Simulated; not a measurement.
Ideal-gas functions of `F[SiH2][AlH2]` at 400 K and 1 bar, from a frequency run at PBE0-D4/def2-TZVP.

Molar mass 78.1 g/mol, point group Cs (symmetry number 1), electronic degeneracy 1, moments of inertia 29.449, 160.27, 183.953 u Å². Harmonic wavenumbers (cm⁻¹, unscaled): 85, 148, 342, 360, 432, 580, 740, 760, 839, 879, 937, 1912, 1929, 2184, 2190.

Use S(trans) = R[1.5 ln M + 2.5 ln T − 1.1517]; rotational temperatures θ = 24.2544 K / I; S(rot) = R[ln(√π/σ · √(T³/θAθBθC)) + 1.5]; for each mode x = 1.438777 ν̃/T, S = R[x/(eˣ − 1) − ln(1 − e⁻ˣ)] and H = RT x/(eˣ − 1); 1 cm⁻¹ = 0.0119627 kJ/mol; R = 8.31446 J/(mol·K).

Task: By hand: the entropy, in J/(mol·K).

Result: Translation 169.3. Rotation: θ = 0.8236, 0.1513, 0.1319 K, giving 109.0. Vibration, mode by mode: 18.20, 13.65, 7.10, 6.72, 5.44, 3.56, 2.26, 2.14, 1.71, 1.52, 1.29, 0.07, 0.06, 0.03, 0.03, in all 63.8. Electronic 0.0. Sum 342.1 J/(mol·K).

Task: By hand: H − E and G − E in kJ/mol, counted from the electronic energy.

Result: Zero-point energy ½ × 14317 × 0.0119627 = 85.6; thermal vibration 13.8; translation, rotation and pV give 4 RT = 13.3. H − E = 112.7 kJ/mol, and G − E = 112.7 − 400 × 342.1/1000 = -24.1 kJ/mol.

Vibration gives 19 % of the entropy, 31.9 J/(mol·K) of it from the modes under 150 cm⁻¹: soft modes count most, and the harmonic formula is weakest for them.

Wall-clock times of runs on this molecule (7 atoms): PBE0-D4/def2-TZVP relaxation, 14 s; PBE0-D4/def2-TZVP vibrational analysis, 54 s. They ran on 2 threads of Arm Neoverse V1. The hosts were shared with other jobs. The program was a development build.
